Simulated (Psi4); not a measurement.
# C3H3 (cyclopropenyl radical) at UCCSD(T)/6-31G(d) (spherical functions, ints tolerance 1e-12, sweep point 6)

What is the vertical ionisation energy of C3H3 (cyclopropenyl radical) at UCCSD(T)/6-31G* (spherical functions, ints tolerance 1e-12, sweep point 6)? 

Program for the calculation: Psi4 1.11.

4 further runs of the same task are left out: 4 set aside as unsound or not needed.

## Step 1: Starting point

C3H3 has 6 atoms, charge 0, and is taken as a doublet. SMILES: `[CH]1C=C1`. Geometry: relaxed at GFN2-xTB.

Bond lengths: C1–C2 1.466 Å, C1–C3 1.467 Å, C2–C3 1.322 Å, C1–H4 1.078 Å, C2–H5 1.063 Å, C3–H6 1.063 Å. Angles: C1–C2–C3 63.2°, C2–C1–C3 53.6°, C1–C3–C2 63.2°, C1–C2–H5 148.2°, C3–C2–H5 148.5°, C2–C1–H4 128.1°, C3–C1–H4 128.1°, C1–C3–H6 148.2°, C2–C3–H6 148.5°.

## Step 2: A single-point energy at UCCSD(T)/6-31G(d) (spherical functions, ints tolerance 1e-12, sweep point 6)

Contents of run.py:

```python
import psi4

psi4.set_memory('1600 MB')
psi4.set_num_threads(1)
psi4.set_output_file('run.log', False)

m = psi4.geometry("""
0 2
C     -0.676090    -0.526070    -0.395270
C      0.579870     0.227280    -0.456390
C      0.160520    -0.133930     0.743790
H     -1.668900    -0.184210    -0.639310
H      1.299980     0.737030    -1.049980
H      0.304610    -0.120110     1.797160
units angstrom
symmetry c1
""")

psi4.set_options({
    'basis': '6-31G*',
    'reference': 'uhf',
    'puream': True,
    'scf_type': 'direct',
    'num_frozen_docc': 3,
    'ints_tolerance': 1e-12,
    'maxiter': 150,
})

e_tot, wfn = psi4.energy("ccsd(t)", return_wfn=True)
print('E =', round(e_tot, 9))
for k, v in sorted(psi4.core.scalar_variables().items()):
    print(f'{k:45s} {v:18.10f}')
```

Launch:

```console
$ python run.py
```

run.log:

```text
[...]
  Running in c1 symmetry.
[...]
  Nuclear repulsion =   57.963474263110868
[...]
  Multiplicity = 2
[...]
  Nalpha       = 11
  Nbeta        = 10
[...]
    Number of basis functions: 48
[...]
   @DF-UHF iter   1:  -115.14972163945039   -5.55722e-01   4.86822e-03 DIIS/ADIIS
[...]
   @UHF iter  28:  -115.19097198113579   -2.16005e-12   9.20368e-09 DIIS
[...]
   @S^2 Observed:                7.588517443E-01
[...]
    Orbital Energies [Eh]
    ---------------------
    Alpha Occupied:
       1A    -11.255918     2A    -11.254031     3A    -11.244452
       4A     -1.174821     5A     -0.812887     6A     -0.782145
       7A     -0.689491     8A     -0.547611     9A     -0.470699
      10A     -0.446547    11A     -0.282441
    Alpha Virtual:
      12A      0.159872    13A      0.275085    14A      0.278508
      15A      0.306374    16A      0.351946    17A      0.419641
      18A      0.481143    19A      0.671085    20A      0.723122
      21A      0.768055    22A      0.810426    23A      0.833776
      24A      0.865665    25A      0.874257    26A      0.962529
[...]
  @UHF Final Energy:  -115.19097198113579
   => Energetics <=
    Nuclear Repulsion Energy =             57.9634742631108679
    One-Electron Energy =                -268.9061206131956965
    Two-Electron Energy =                  95.7516743689490397
    Total Energy =                       -115.1909719811357888
  UHF NO Occupations:
  HONO-2 :    9  A 1.9983974
  HONO-1 :   10  A 1.9979266
[...]
 Multipole Moments:
 ------------------------------------------------------------------------------------
     Multipole            Electronic (a.u.)      Nuclear  (a.u.)        Total (a.u.)
 ------------------------------------------------------------------------------------
 L = 1.  Multiply by 2.5417464519 to convert [e a0] to [Debye]
 Dipole X            :          0.3517348           -0.1112265            0.2405083
 Dipole Y            :         -0.3343666            0.7484549            0.4140883
 Dipole Z            :          0.0184036            0.1865797            0.2049833
 Magnitude           :                                                    0.5208949
[...]
      * MP2 total energy                      = -115.545033370646820
[...]
      * CCSD total energy                     = -115.571112837402353
[...]
      * CCSD(T) total energy                     = -115.586204850923977
```

It took 5.7 s on 1 thread of Intel Xeon 6975P-C (Granite Rapids), shared host; peak memory 0.22 GiB.

## Step 3: The singlet cation

Contents of run.py:

```python
import psi4

psi4.set_memory(1600000000)
psi4.set_num_threads(1)
psi4.set_output_file('c3h3.out', False)

mol = psi4.geometry("""
1 1
C     -0.676090    -0.526070    -0.395270
C      0.579870     0.227280    -0.456390
C      0.160520    -0.133930     0.743790
H     -1.668900    -0.184210    -0.639310
H      1.299980     0.737030    -1.049980
H      0.304610    -0.120110     1.797160
units angstrom
symmetry c1
""")

psi4.set_options(dict(reference='rhf', puream=True, scf_type='direct', num_frozen_docc=3, ints_tolerance=1e-12, maxiter=60))

e = psi4.energy("ccsd(t)/6-31G*")
print(f'ccsd(t)/6-31G* energy: {e:.10f} Eh')
```

Launch:

```console
$ python run.py
```

c3h3.out:

```text
[...]
  Running in c1 symmetry.
[...]
  Nuclear repulsion =   57.963474263110868
[...]
  Multiplicity = 1
[...]
  Nalpha       = 10
  Nbeta        = 10
[...]
    Number of basis functions: 48
[...]
   @DF-RHF iter   1:  -114.91782442444017   -3.23825e-01   4.03604e-03 DIIS/ADIIS
[...]
   @RHF iter  21:  -114.94740820388139   -1.12266e-12   2.72840e-09 DIIS
[...]
    Orbital Energies [Eh]
    ---------------------
    Doubly Occupied:
       1A    -11.594887     2A    -11.570908     3A    -11.569173
       4A     -1.481586     5A     -1.084299     6A     -1.059280
       7A     -0.975391     8A     -0.810676     9A     -0.745196
      10A     -0.728734
[...]
  @RHF Final Energy:  -114.94740820388139
   => Energetics <=
    Nuclear Repulsion Energy =             57.9634742631108679
    One-Electron Energy =                -262.5815038469142451
    Two-Electron Energy =                  89.6706213799219825
    Total Energy =                       -114.9474082038813947
[...]
 Multipole Moments:
 ------------------------------------------------------------------------------------
     Multipole            Electronic (a.u.)      Nuclear  (a.u.)        Total (a.u.)
 ------------------------------------------------------------------------------------
 L = 1.  Multiply by 2.5417464519 to convert [e a0] to [Debye]
 Dipole X            :          0.0332277           -0.1112265           -0.0779988
 Dipole Y            :         -0.5114752            0.7484549            0.2369797
 Dipole Z            :         -0.1420835            0.1865797            0.0444962
 Magnitude           :                                                    0.2534228
[...]
      * MP2 total energy                      = -115.297405181125953
[...]
      * CCSD total energy                     = -115.320227453962957
[...]
      * CCSD(T) total energy                  = -115.337113462236843
```

The script printed:

```text
ccsd(t)/6-31G* energy: -115.3371134622 Eh
```

Run time: 3.3 s. Hardware: 1 thread of Intel Xeon 6975P-C (Granite Rapids), shared host; peak memory 0.22 GiB.

## Step 4: Summary of results

Level: UCCSD(T)/6-31G* (spherical functions, ints tolerance 1e-12, sweep point 6), 3 core orbitals frozen.

```
                                                                quantity          value
                                              doublet C3H3: total energy  -115.58620 Eh
doublet C3H3: HOMO energy (Hartree–Fock orbitals) (highest over α and β)       -7.69 eV
 doublet C3H3: LUMO energy (Hartree–Fock orbitals) (lowest over α and β)        4.35 eV
               doublet C3H3: correlation energy (3 core orbitals frozen)     -395.2 mEh
                                            doublet C3H3: (T) correction     -15.09 mEh
                         doublet C3H3: ⟨S²⟩ of the reference determinant          0.759
                                             doublet C3H3: T1 diagnostic          0.016
                                            singlet cation: total energy  -115.33711 Eh
                     singlet cation: HOMO energy (Hartree–Fock orbitals)      -19.83 eV
                     singlet cation: LUMO energy (Hartree–Fock orbitals)       -5.27 eV
                   singlet cation: HOMO–LUMO gap (Hartree–Fock orbitals)       14.56 eV
             singlet cation: correlation energy (3 core orbitals frozen)     -389.7 mEh
                                          singlet cation: (T) correction     -16.89 mEh
                                           singlet cation: T1 diagnostic          0.012
                      vertical ionisation energy (to the singlet cation)       6.778 eV
```

Removing an electron at fixed nuclei costs 6.78 eV (654 kJ/mol). The triples (doublet C3H3) make up 3.8 % of the correlation energy. The triples (singlet cation) make up 4.3 % of the correlation energy.
